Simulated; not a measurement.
**Relaxing CsS3**

Computed with DFT PBE, scalar-relativistic, plane waves, PAW. Cutoff 420 eV, Γ-centred k mesh, Gaussian smearing, no spin polarisation in the final step.

CsS3 was placed on the BiF3 (D0_3) structure type (Fm-3m, No. 225), with Cs in place of Bi, S in place of F, at a guessed volume.

```
CELL_PARAMETERS angstrom
0.00000 4.03246 4.03246
4.03246 0.00000 4.03246
4.03246 4.03246 0.00000
ATOMIC_POSITIONS crystal
Cs 0.00000 0.00000 0.00000
S 0.50000 0.50000 0.50000
S 0.25000 0.25000 0.25000
S 0.75000 0.75000 0.75000
```

Cell and atoms relax at zero pressure; the relaxation can't lower the symmetry of the start. After a coarse first stage the cell is made exact in the group found at 0.06 Å.

Formation energies are uncorrected and refer to the elements' standard structures at the same level.

Q: Describe the relaxed structure.

A: It keeps Fm-3m (No. 225). The result has the BiF3 (D0_3) structure. Conventional cell: a = 7.360 Å. Around Cs lie 8 S at 3.19 Å and 6 S at 3.68 Å; S on Wyckoff site b (1 atom of the primitive cell) has 8 S at 3.19 Å and 6 Cs at 3.68 Å; around S on Wyckoff site c (2 atoms of the primitive cell) lie 4 Cs at 3.19 Å, 4 S at 3.19 Å and 6 S at 3.68 Å.

```cif
data_structure
_symmetry_space_group_name_H-M 'Fm-3m'
_symmetry_Int_Tables_number 225
_cell_length_a 7.3599
_cell_length_b 7.3599
_cell_length_c 7.3599
_cell_angle_alpha 90.000
_cell_angle_beta 90.000
_cell_angle_gamma 90.000
_cell_volume 398.67
loop_
_atom_site_label
_atom_site_type_symbol
_atom_site_symmetry_multiplicity
_atom_site_Wyckoff_symbol
_atom_site_fract_x
_atom_site_fract_y
_atom_site_fract_z
_atom_site_occupancy
Cs1 Cs 4 a 0.00000 0.00000 0.00000 1
S1 S 4 b 0.50000 0.00000 0.00000 1
S2 S 8 c 0.25000 0.75000 0.75000 1
```

Q: What are its volume, energy, density and gap?

A: The volume per atom is 24.92 Å³ and the density is 3.82 g/cm³. The energy over the elements is 0.72 eV/atom and the gap on the 12×12×12 mesh is 0 eV (a metal).

The final run used a 12×12×12 mesh on its 4-atom cell and 0.10 eV smearing. For metals, differences of a few meV/atom aren't resolved. A structure relaxed within its symmetry needn't be a true minimum.

Cost: 3 runs of about 0.65 core-minutes in all, on Arm Neoverse V1 (shared hosts).